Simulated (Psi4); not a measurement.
**C2H5Al (AlH2(vinyl)), step by step**

Aim: a structure relaxation (BP86/6-31G*), then vibrational wavenumbers, then a single-point energy (MP2-F12/cc-pVDZ-F12) of C2H5Al (AlH2(vinyl)). 

Program for the calculation: Psi4 1.11.

## 1. Starting point

The species is C2H5Al (8 atoms), meant as a singlet with charge 0. As SMILES, `[H][Al]([H])[CH]=C`. The shape comes from GFN2-xTB, which is rough for such elements, and wasn't checked as a minimum. The run starts from this shape.

Bond lengths: Al1–C4 1.981 Å, C4–C5 1.340 Å, Al1–H2 1.551 Å, Al1–H3 1.551 Å, C4–H6 1.097 Å, C5–H7 1.082 Å, C5–H8 1.084 Å. Angles: Al1–C4–C5 123.2°, Al1–C4–H6 122.3°, C5–C4–H6 114.5°, H2–Al1–C4 123.4°, H3–Al1–C4 123.4°, C4–C5–H7 121.7°, C4–C5–H8 123.3°, H2–Al1–H3 113.2°, H7–C5–H8 115.0°.

## 2. A structure relaxation at BP86/6-31G(d) (density fitting, Cartesian functions) (run 1)

calc.in reads:

```
memory 1.6 GB

molecule system {
  0 1
  Al     0.757880     1.243210    -0.412700
  H      2.305620     1.330790    -0.372710
  H      0.067510     2.631930    -0.426090
  C     -0.236320    -0.470400    -0.432500
  C     -0.683170    -1.072300     0.678100
  H     -0.464670    -1.005660    -1.362180
  H     -0.522550    -0.646370     1.659470
  H     -1.224290    -2.011190     0.668610
  symmetry c1
}

set {
  geom_maxiter 60
}

e_tot = optimize("bp86/6-31G*")
print_variables()
```

The run is started by

```
$ psi4 -n 1 calc.in calc.out
```

calc.out:

```text
[...]
  Running in c1 symmetry.
[...]
  Nuclear repulsion =   83.046327530299578
[...]
  Multiplicity = 1
[...]
  Nalpha       = 15
  Nbeta        = 15
[...]
    Number of basis functions: 59
[...]
   @DF-RKS iter   1:  -321.27403809078515   -2.99490e-01   1.24524e-02 DIIS/ADIIS
[...]
   @DF-RKS iter   6:  -321.59947745220325   -5.96856e-12   6.34409e-09 DIIS
[...]
  @DF-RKS Final Energy:  -321.59947745220325
   => Energetics <=
    Nuclear Repulsion Energy =             83.1091213478180322
    One-Electron Energy =                -607.3003424383038009
    Two-Electron Energy =                 233.8694505867560451
    DFT Exchange-Correlation Energy =     -31.2777069484735044
    Empirical Dispersion Energy =           0.0000000000000000
    VV10 Nonlocal Energy =                  0.0000000000000000
    Total Energy =                       -321.5994774522032458
[...]
 Multipole Moments:
 ------------------------------------------------------------------------------------
     Multipole            Electronic (a.u.)      Nuclear  (a.u.)        Total (a.u.)
 ------------------------------------------------------------------------------------
 L = 1.  Multiply by 2.5417464519 to convert [e a0] to [Debye]
 Dipole X            :          1.3888058           -1.5960670           -0.2072612
 Dipole Y            :          1.3623671           -1.7291388           -0.3667717
 Dipole Z            :         -0.9607262            1.0303300            0.0696038
 Magnitude           :                                                    0.4269934
[...]
  -Total Gradient:
     Atom            X                  Y                   Z
    ------   -----------------  -----------------  -----------------
       1        0.000011772925    -0.000050767476    -0.000009990368
       2        0.000005797942     0.000009593980    -0.000011326319
       3        0.000002176744     0.000016740969    -0.000004298231
       4       -0.000007674352     0.000020820251    -0.000012850442
       5       -0.000010819135     0.000005508163    -0.000015986393
       6        0.000020357748     0.000003468801     0.000003434766
       7        0.000012490891    -0.000008616831     0.000009160395
       8       -0.000005939871     0.000000449498     0.000008413365
[...]
```

Standard output:

```text
Optimizer: Optimization complete!
```

Run time: 89 s. Hardware: 1 thread of Intel Xeon Platinum 8488C (Sapphire Rapids), shared host; peak memory 0.53 GiB.

Steps, from the record of the run:

| step | energy from the first frame kept (eV) | largest force (eV/Å) |
| --- | --- | --- |
| 0 | 0.0000 | 0.8232 |
| 1 | -0.0739 | 0.1338 |
| 2 | 0.0646 | 1.2948 |
| 3 | -0.0444 | 0.6842 |
| 4 | -0.0944 | 0.1530 |
| 5 | 0.6384 | 4.0581 |
| 6 | 0.1761 | 2.1218 |
| 7 | -0.0943 | 1.2168 |
| 8 | -0.1727 | 0.3500 |
| 9 | -0.2274 | 0.1404 |
| 10 | -0.2162 | 0.4230 |
| 11 | -0.2436 | 0.1326 |
| 12 | -0.2452 | 0.0257 |
| 13 | -0.2449 | 0.1740 |
| 14 | -0.2468 | 0.0326 |
| 15 | -0.2469 | 0.0181 |
| 16 | -0.2470 | 0.0076 |
| 17 | -0.2470 | 0.0027 |

After the run. Bond lengths: Al1–C4 1.954 Å, C4–C5 1.356 Å, Al1–H2 1.605 Å, Al1–H3 1.606 Å, C4–H6 1.102 Å, C5–H7 1.100 Å, C5–H8 1.101 Å. Angles: Al1–C4–C5 120.4°, Al1–C4–H6 123.1°, C5–C4–H6 116.5°, H2–Al1–C4 121.8°, H3–Al1–C4 117.3°, C4–C5–H7 121.9°, C4–C5–H8 123.1°, H2–Al1–H3 120.9°, H7–C5–H8 115.0°.

## 3. Vibrational wavenumbers at BP86/6-31G(d) (density fitting, Cartesian functions) (run 2)

input.in reads:

```
memory 1.6 GB

molecule geom {
  0 1
  Al     0.777501     1.209210    -0.407666
  H      1.889927     1.612977    -1.492239
  H      0.254403     2.273937     0.674343
  C      0.004426    -0.584348    -0.344965
  C     -0.933661    -0.894506     0.583069
  H      0.293210    -1.388625    -1.041093
  H     -1.286063    -0.159187     1.321030
  H     -1.399130    -1.889573     0.659559
}

set globals {
  basis 6-31G*
  t 600.0
  rotational_symmetry_number 1
}

E = frequencies('bp86')
print_variables()
```

The run is started by

```
$ psi4 -n 1 input.in input.out
```

input.out:

```text
[...]
  Running in c1 symmetry.
[...]
  Nuclear repulsion =   83.109123768956394
[...]
  Multiplicity = 1
[...]
  Nalpha       = 15
  Nbeta        = 15
[...]
    Number of basis functions: 59
[...]
   @DF-RKS iter   1:  -321.28676582355075   -3.37279e-01   1.23706e-02 DIIS/ADIIS
[...]
   @DF-RKS iter  12:  -321.59947617572061   -6.25278e-13   3.02062e-09 DIIS
[...]
  @DF-RKS Final Energy:  -321.59947617572061
   => Energetics <=
    Nuclear Repulsion Energy =             83.1049835688116758
    One-Electron Energy =                -607.2926288485898567
    Two-Electron Energy =                 233.8654864341334587
    DFT Exchange-Correlation Energy =     -31.2773173300758778
    Empirical Dispersion Energy =           0.0000000000000000
    VV10 Nonlocal Energy =                  0.0000000000000000
    Total Energy =                       -321.5994761757206106
[...]
  -Total Gradient:
     Atom            X                  Y                   Z
    ------   -----------------  -----------------  -----------------
       1       -0.000007126646    -0.000045831818    -0.000023012335
       2        0.000008868721     0.000005818466    -0.000007046550
       3        0.000003411486     0.000015857675    -0.000003307974
       4       -0.000050741989    -0.000084079446    -0.000083497900
       5        0.000156284252    -0.000440650660    -0.000401386861
       6        0.000067333783    -0.000007522766     0.000023320637
       7       -0.000223565778     0.000514057317     0.000583953234
       8        0.000073683752     0.000039470011    -0.000122466127
[...]
  ==> Harmonic Vibrational Analysis <==
[...]
  Freq [cm^-1]                 156.0216            198.7099            398.9475
[...]
  IR activ [km/mol]             0.0287              0.8873              0.5731
[...]
  Freq [cm^-1]                 503.7757            600.0850            630.7045
[...]
  IR activ [km/mol]            62.2963             209.8993            17.5405
[...]
  Freq [cm^-1]                 757.6070            964.7933            984.9754
[...]
  IR activ [km/mol]            267.9101            35.9461             12.2895
[...]
  Freq [cm^-1]                1032.0488           1254.6688           1409.1622
[...]
  IR activ [km/mol]            13.8559              2.2469             20.9263
[...]
  Freq [cm^-1]                1596.2643           1863.5014           1876.0553
[...]
  IR activ [km/mol]            26.1354             137.8936            270.0221
[...]
  Freq [cm^-1]                3026.6439           3040.9009           3104.9131
[...]
  IR activ [km/mol]            27.9109             20.4238             23.7735
[...]
```

The script printed:

```text
Warning: used thermodynamics relations inappropriate for low-frequency modes: ['156.0216' '198.7099' '398.9475' '503.7757' '600.0850']
```

Run time: 4.1 min. Hardware: 1 thread of Intel Xeon Platinum 8488C (Sapphire Rapids), shared host; peak memory 0.52 GiB.

## 4. The energy at MP2-F12/cc-pVDZ-F12 (density fitting, density fitting for correlation) (run 3)

job.dat reads:

```
memory 1600 mb

molecule {
  0 1
  Al     1.46926395     2.28507573    -0.77037709
  H      3.57144443     3.04808478    -2.81992302
  H      0.48075200     4.29711815     1.27432358
  C      0.00836393    -1.10425768    -0.65188937
  C     -1.76436358    -1.69037136     1.10184072
  H      0.55408660    -2.62412094    -1.96738064
  H     -2.43030685    -0.30081983     2.49638490
  H     -2.64397251    -3.57077546     1.24638587
  units bohr
}

set {
  basis       cc-pVDZ-F12
  freeze_core true
}

E = energy('mp2-f12')
print_variables()
```

The run is started by

```
$ psi4 job.dat job.out -n 1
```

job.out:

```text
[...]
  Running in c1 symmetry.
[...]
  Nuclear repulsion =   83.109123829268810
[...]
  Multiplicity = 1
[...]
  Nalpha       = 15
  Nbeta        = 15
[...]
    Number of basis functions: 144
[...]
   @DF-RHF iter   1:  -320.46566632632585   -1.00137e+00   2.82159e-03 ADIIS/DIIS
[...]
   @DF-RHF iter  11:  -320.56204168992883   -1.22782e-11   3.75473e-09 DIIS
[...]
    Orbital Energies [Eh]
    ---------------------
    Doubly Occupied:
       1A    -58.466063     2A    -11.251066     3A    -11.216354
       4A     -4.880738     5A     -3.196270     6A     -3.193073
       7A     -3.192917     8A     -1.020871     9A     -0.770543
      10A     -0.628100    11A     -0.571790    12A     -0.523256
      13A     -0.423809    14A     -0.416602    15A     -0.376109
[...]
  @DF-RHF Final Energy:  -320.56204168992883
   => Energetics <=
    Nuclear Repulsion Energy =             83.1091238292688104
    One-Electron Energy =                -607.0872055831590615
    Two-Electron Energy =                 203.4160400639614465
    Total Energy =                       -320.5620416899288330
[...]
 Multipole Moments:
 ------------------------------------------------------------------------------------
     Multipole            Electronic (a.u.)      Nuclear  (a.u.)        Total (a.u.)
 ------------------------------------------------------------------------------------
 L = 1.  Multiply by 2.5417464519 to convert [e a0] to [Debye]
 Dipole X            :          1.4413219           -1.5960655           -0.1547436
 Dipole Y            :          1.4442690           -1.7291369           -0.2848679
 Dipole Z            :         -0.9830793            1.0303274            0.0472481
 Magnitude           :                                                    0.3276090
[...]
```

Run time: 89 s. Hardware: 1 thread of Intel Xeon Platinum 8488C (Sapphire Rapids), shared host; peak memory 5 GiB.

## 5. Summary of results

| quantity | value |
| --- | --- |
| run 1, BP86/6-31G*: total energy at the end | -321.59948 Eh |
| run 1, BP86/6-31G*: dipole moment | 1.09 D |
| run 1, BP86/6-31G*: HOMO energy | -6.80 eV |
| run 1, BP86/6-31G*: LUMO energy | -2.44 eV |
| run 1, BP86/6-31G*: HOMO–LUMO gap | 4.37 eV |
| run 2, BP86/6-31G*: lowest harmonic wavenumber | 156 cm⁻¹ |
| run 2, BP86/6-31G*: highest harmonic wavenumber | 3105 cm⁻¹ |
| run 2, BP86/6-31G*: zero-point energy | 140.0 kJ/mol |
| run 2, BP86/6-31G*: ideal-gas entropy at 600 K (symmetry number 1 as used) | 85.3 cal/(mol K) |
| run 3, MP2-F12/cc-pVDZ-F12: total energy | -321.01924 Eh |
| run 3, MP2-F12/cc-pVDZ-F12: HOMO energy (Hartree–Fock orbitals) | -10.23 eV |
| run 3, MP2-F12/cc-pVDZ-F12: LUMO energy (Hartree–Fock orbitals) | 0.62 eV |
| run 3, MP2-F12/cc-pVDZ-F12: HOMO–LUMO gap (Hartree–Fock orbitals) | 10.86 eV |
| run 3, MP2-F12/cc-pVDZ-F12: correlation energy (7 core orbitals frozen) | -451.5 mEh |

In words: The optimisation (run 1, BP86/6-31G*) took 18 steps and changed the energy by -0.247 eV. All 18 modes (run 2, BP86/6-31G*) are real, so the shape is a minimum at this level.
